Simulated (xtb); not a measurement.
xtb input:

```bash
xtb mol.xyz --gfn 1 --sp --chrg -1 --uhf 0
```
mol.xyz:
```
4

C      0.08837911     0.08579245     0.08813120
H     -0.59583251    -0.58847006     0.64981294
H      0.64811021    -0.59179503    -0.59439216
H     -0.58255235     0.66551036    -0.58420799
```

**Question.** What final total energy does it print?

**Answer.** -3.82318 Eh (GFN1-xTB).
